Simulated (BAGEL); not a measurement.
# C4H9Cl (SMILES CC(C)(C)Cl): RI-MP2/cc-pVDZ (density fitting with cc-pvqz-jkfit)

What is the energy change on altering one bond length of C4H9Cl at RI-MP2/cc-pVDZ (density fitting with cc-pvqz-jkfit)? 

The calculation is run with BAGEL 1.2.2.

4 further runs of the same task are left out: 3 that didn't finish, 1 set aside as unsound or not needed. Runs told in other sessions of the task aren't counted.

### Step 1. The structure to begin with

C4H9Cl has 14 atoms, charge 0, and is taken as a singlet. SMILES: `CC(C)(C)Cl`. The coordinates come from a PBE0-D4/def2-TZVP relaxation.

Bond lengths: C1–C2 1.516 Å, C2–C3 1.516 Å, C2–C4 1.516 Å, C2–Cl5 1.821 Å, C1–H6 1.091 Å, C1–H7 1.091 Å, C1–H8 1.094 Å, C3–H9 1.091 Å, C3–H10 1.091 Å, C3–H11 1.094 Å, C4–H12 1.094 Å, C4–H13 1.091 Å, C4–H14 1.091 Å. Some angles: C1–C2–C3 111.5°, C1–C2–C4 111.5°, C1–C2–Cl5 107.3°, C3–C2–C4 111.5°, C3–C2–Cl5 107.3°, C4–C2–Cl5 107.3°, C2–C1–H6 111.0°, C2–C1–H7 111.0°, C2–C1–H8 109.4°, C2–C3–H9 111.0°.

### Step 2. A single-point energy at RI-MP2/cc-pVDZ (density fitting with cc-pvqz-jkfit)

job.json

```json
{ "bagel" : [

{
  "title" : "molecule",
  "basis" : "cc-pvdz.json",
  "df_basis" : "cc-pvqz-jkfit",
  "angstrom" : true,
  "geometry" : [
    { "atom" : "C", "xyz" : [   -1.325910,    0.550750,    0.216490 ] },
    { "atom" : "C", "xyz" : [    0.118880,    0.274420,   -0.149880 ] },
    { "atom" : "C", "xyz" : [    0.968360,    0.029210,    1.081490 ] },
    { "atom" : "C", "xyz" : [    0.233390,   -0.866490,   -1.141460 ] },
    { "atom" : "Cl", "xyz" : [    0.766190,    1.768450,   -0.965930 ] },
    { "atom" : "H", "xyz" : [   -1.400450,    1.399320,    0.897950 ] },
    { "atom" : "H", "xyz" : [   -1.919640,    0.767030,   -0.672740 ] },
    { "atom" : "H", "xyz" : [   -1.750110,   -0.328540,    0.710670 ] },
    { "atom" : "H", "xyz" : [    0.912000,    0.874080,    1.769260 ] },
    { "atom" : "H", "xyz" : [    2.013220,   -0.127740,    0.810070 ] },
    { "atom" : "H", "xyz" : [    0.607350,   -0.864120,    1.600060 ] },
    { "atom" : "H", "xyz" : [   -0.146780,   -1.785000,   -0.684180 ] },
    { "atom" : "H", "xyz" : [    1.272490,   -1.029390,   -1.430860 ] },
    { "atom" : "H", "xyz" : [   -0.348990,   -0.661980,   -2.040930 ] }
  ]
},
{
  "title" : "hf"
},
{
  "title" : "mp2",
  "ncore" : 9
}

]}
```

The basis set cc-pVDZ is read from a file made from the Basis Set Exchange's data (not shown).

On the command line:

```bash
$ BAGEL_NUM_THREADS=1 BAGEL job.json > job.out
```

The program printed:

```text
* using 1 threads per process

  ===============================================================
  ===============================================================

  *** Geometry ***

  { "atom" : "C", "xyz" : [     -2.505607,      1.040767,      0.409107 ] },
  { "atom" : "C", "xyz" : [      0.224651,      0.518579,     -0.283232 ] },
  { "atom" : "C", "xyz" : [      1.829935,      0.055199,      2.043720 ] },
  { "atom" : "C", "xyz" : [      0.441043,     -1.637429,     -2.157047 ] },
  { "atom" : "Cl", "xyz" : [      1.447889,      3.341886,     -1.825343 ] },
  { "atom" : "H", "xyz" : [     -2.646467,      2.644332,      1.696880 ] },
  { "atom" : "H", "xyz" : [     -3.627594,      1.449477,     -1.271294 ] },
  { "atom" : "H", "xyz" : [     -3.307229,     -0.620851,      1.342972 ] },
  { "atom" : "H", "xyz" : [      1.723430,      1.651772,      3.343417 ] },
  { "atom" : "H", "xyz" : [      3.804434,     -0.241394,      1.530810 ] },
  { "atom" : "H", "xyz" : [      1.147725,     -1.632950,      3.023675 ] },
  { "atom" : "H", "xyz" : [     -0.277374,     -3.373161,     -1.292913 ] },
  { "atom" : "H", "xyz" : [      2.404658,     -1.945265,     -2.703934 ] },
  { "atom" : "H", "xyz" : [     -0.659496,     -1.250961,     -3.856799 ] },

  Number of auxiliary basis functions:     1031

  Since a DF basis is specified, we compute 2- and 3-index integrals:
    o Being stored without compression. Storage requirement is 0.117 GB

  Number of basis functions:      119
  Number of electrons      :       50

    * METHOD: MOLECULE                             1.80

  *** RHF ***

  === Nuclear Repulsion ===
   242.0863189756

      * DIIS with orbital gradients will be used.

  === RHF iteration (cc-pvdz.json) ===
      0       -616.04202402          0.01158475           0.46
      1       -616.21832317          0.00398758           0.45
      2       -616.23713304          0.00125200           0.45
      3       -616.23893188          0.00021741           0.45
      4       -616.23898816          0.00005623           0.45
      5       -616.23899215          0.00001344           0.45
      6       -616.23899247          0.00000480           0.46
      7       -616.23899252          0.00000129           0.45
      8       -616.23899253          0.00000031           0.45
      9       -616.23899253          0.00000007           0.45
     10       -616.23899253          0.00000003           0.46
     11       -616.23899253          0.00000001           0.46
    * SCF iteration converged.

    * Permanent dipole moment:
           (    0.342303,     0.790092,    -0.431559) a.u.

    * METHOD: HF                                   6.21

  *** RHF ***

  === Nuclear Repulsion ===
   242.0863189756

      * DIIS with orbital gradients will be used.

  === RHF iteration (cc-pvdz.json) ===
      0       -616.23899253          0.00000000           0.45
    * SCF iteration converged.

    * Permanent dipole moment:
           (    0.342303,     0.790091,    -0.431559) a.u.

  === DF-MP2 calculation ===

    * freezing 9 orbitals
    * 3-index integral transformation done
    * assembly done

      MP2 correlation energy:   -0.7206483925      0.36

      MP2 total energy:       -616.9596409222

    * METHOD: MP2                                  1.31

  ===============================================================
```

Wall time 9.6 s (1 thread of Arm Neoverse V2, shared host); peak memory 0.33 GiB.

### Step 3. The distorted shape at the same level

calc.json

```json
{ "bagel": [

{
  "title": "molecule",
  "basis": "cc-pvdz.json",
  "df_basis": "cc-pvqz-jkfit",
  "angstrom": "true",
  "geometry": [
    { "atom": "C", "xyz": [   -1.520114,    0.102515,    0.461319 ] },
    { "atom": "C", "xyz": [   -0.075324,   -0.173815,    0.094949 ] },
    { "atom": "C", "xyz": [    0.774156,   -0.419025,    1.326319 ] },
    { "atom": "C", "xyz": [    0.039186,   -1.314725,   -0.896631 ] },
    { "atom": "Cl", "xyz": [    0.766190,    1.768450,   -0.965930 ] },
    { "atom": "H", "xyz": [   -1.594654,    0.951085,    1.142779 ] },
    { "atom": "H", "xyz": [   -2.113844,    0.318795,   -0.427911 ] },
    { "atom": "H", "xyz": [   -1.944314,   -0.776775,    0.955499 ] },
    { "atom": "H", "xyz": [    0.717796,    0.425845,    2.014089 ] },
    { "atom": "H", "xyz": [    1.819016,   -0.575975,    1.054899 ] },
    { "atom": "H", "xyz": [    0.413146,   -1.312355,    1.844889 ] },
    { "atom": "H", "xyz": [   -0.340984,   -2.233235,   -0.439351 ] },
    { "atom": "H", "xyz": [    1.078286,   -1.477625,   -1.186031 ] },
    { "atom": "H", "xyz": [   -0.543194,   -1.110215,   -1.796101 ] }
  ]
},
{
  "title": "hf"
},
{
  "title": "mp2",
  "ncore": 9
}

]}
```

The basis set cc-pVDZ is read from a file made from the Basis Set Exchange's data (not shown).

On the command line:

```bash
$ BAGEL_NUM_THREADS=1 BAGEL calc.json > calc.out
```

The program printed:

```text
* using 1 threads per process

  ===============================================================
  ===============================================================

  *** Geometry ***

  { "atom" : "C", "xyz" : [     -2.872599,      0.193725,      0.871767 ] },
  { "atom" : "C", "xyz" : [     -0.142342,     -0.328463,      0.179428 ] },
  { "atom" : "C", "xyz" : [      1.462943,     -0.791842,      2.506380 ] },
  { "atom" : "C", "xyz" : [      0.074051,     -2.484470,     -1.694387 ] },
  { "atom" : "Cl", "xyz" : [      1.447889,      3.341886,     -1.825343 ] },
  { "atom" : "H", "xyz" : [     -3.013459,      1.797290,      2.159539 ] },
  { "atom" : "H", "xyz" : [     -3.994586,      0.602435,     -0.808635 ] },
  { "atom" : "H", "xyz" : [     -3.674221,     -1.467892,      1.805631 ] },
  { "atom" : "H", "xyz" : [      1.356438,      0.804730,      3.806077 ] },
  { "atom" : "H", "xyz" : [      3.437442,     -1.088435,      1.993470 ] },
  { "atom" : "H", "xyz" : [      0.780733,     -2.479992,      3.486335 ] },
  { "atom" : "H", "xyz" : [     -0.644366,     -4.220203,     -0.830253 ] },
  { "atom" : "H", "xyz" : [      2.037665,     -2.792307,     -2.241274 ] },
  { "atom" : "H", "xyz" : [     -1.026488,     -2.098002,     -3.394139 ] },

  Number of auxiliary basis functions:     1031

  Since a DF basis is specified, we compute 2- and 3-index integrals:
    o Being stored without compression. Storage requirement is 0.117 GB

  Number of basis functions:      119
  Number of electrons      :       50

    * METHOD: MOLECULE                             1.81

  *** RHF ***

  === Nuclear Repulsion ===
   223.1393087010

      * DIIS with orbital gradients will be used.

  === RHF iteration (cc-pvdz.json) ===
      0       -615.98131873          0.01107042           0.46
      1       -616.17135069          0.00404128           0.46
      2       -616.19357628          0.00147655           0.46
      3       -616.19627951          0.00055384           0.46
      4       -616.19654428          0.00006765           0.46
      5       -616.19655293          0.00002223           0.46
      6       -616.19655365          0.00000601           0.45
      7       -616.19655372          0.00000147           0.46
      8       -616.19655373          0.00000045           0.46
      9       -616.19655373          0.00000018           0.46
     10       -616.19655373          0.00000006           0.46
     11       -616.19655373          0.00000002           0.46
     12       -616.19655373          0.00000000           0.46
    * SCF iteration converged.

    * Permanent dipole moment:
           (    0.789228,     1.821665,    -0.995013) a.u.

    * METHOD: HF                                   6.74

  *** RHF ***

  === Nuclear Repulsion ===
   223.1393087010

      * DIIS with orbital gradients will be used.

  === RHF iteration (cc-pvdz.json) ===
      0       -616.19655373          0.00000000           0.45
    * SCF iteration converged.

    * Permanent dipole moment:
           (    0.789228,     1.821665,    -0.995012) a.u.

  === DF-MP2 calculation ===

    * freezing 9 orbitals
    * 3-index integral transformation done
    * assembly done

      MP2 correlation energy:   -0.7141541441      0.37

      MP2 total energy:       -616.9107078732

    * METHOD: MP2                                  1.31

  ===============================================================
```

Run time: 10 s. Hardware: 1 thread of Arm Neoverse V2, shared host; peak memory 0.33 GiB.

### Step 4. Summary of results

At RI-MP2/cc-pVDZ (density fitting with cc-pvqz-jkfit), 9 core orbitals frozen:

```
                                                          quantity          value
                                         first shape: total energy  -616.95964 Eh
          first shape: correlation energy (9 core orbitals frozen)     -720.6 mEh
                                     distorted shape: total energy  -616.91071 Eh
      distorted shape: correlation energy (9 core orbitals frozen)     -714.2 mEh
energy change with the C2–Cl5 bond stretched from 1.821 to 2.368 Å       1.332 eV
```

In words: With the C2–Cl5 bond stretched from 1.821 to 2.368 Å the energy rises by 1.33 eV (128 kJ/mol). The first shape isn't relaxed at this level, so the change isn't measured from a minimum.
